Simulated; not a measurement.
Input (RPA@PBE/cc-pVTZ):

Input:
```yaml
crystal:
  periodic: [false, false, false]
  atoms:
    - {symbol: C, position_ang: [-0.57228123, 0.00747040, -0.00078176]}
    - {symbol: F, position_ang: [0.71108630, -0.07346237, -0.05506023]}
    - {symbol: H, position_ang: [-0.92248287, 0.17658991, 1.10430640]}
    - {symbol: H, position_ang: [-0.90855118, 1.12961277, 0.01268942]}
    - {symbol: H, position_ang: [-1.13505528, -0.68986378, -0.61676320]}
basis:
  gaussian:
    orbitals: cc-pVTZ
hamiltonian:
  xc: pbe
total_charge: 1
magnetization: {spin_polarized: true, initial_magnetization: 1}
correlation: {method: rpa, electrons: outside_noble_gas}
```

End of the output:

```
integrals: 0.06 GiB planned
592 factors; integrals over basis functions are off by at most 1.2e-3 eV
mean field: 0.25 GiB planned
mean field evaluation 1: about -3777.8027 eV, gradient 5.6e1 eV
mean field evaluation 2: about -3777.7981 eV, gradient 5.6e1 eV
mean field evaluation 4: about -3785.3740 eV, gradient 2.4e1 eV
mean field evaluation 8: about -3787.7432 eV, gradient 3.7e-1 eV
mean field evaluation 16: about -3787.7403 eV, gradient 3.1e-5 eV
mean field evaluation 32: about -3786.7307 eV, gradient 2.9e0 eV
mean field -3787.74025675 eV, -139.1968870129 hartree, gradient 1.4e-6 eV, S^2 0.751990; 4 other end points of the search recorded, 0 dependent functions left out
2 core orbitals not correlated
reference -3772.29017938 eV, -138.6291071419 hartree; 7, 6 occupied and 93, 94 virtual orbitals, 592 factors
Total energy: -3790.65130756 eV, -139.3038661571 hartree
```
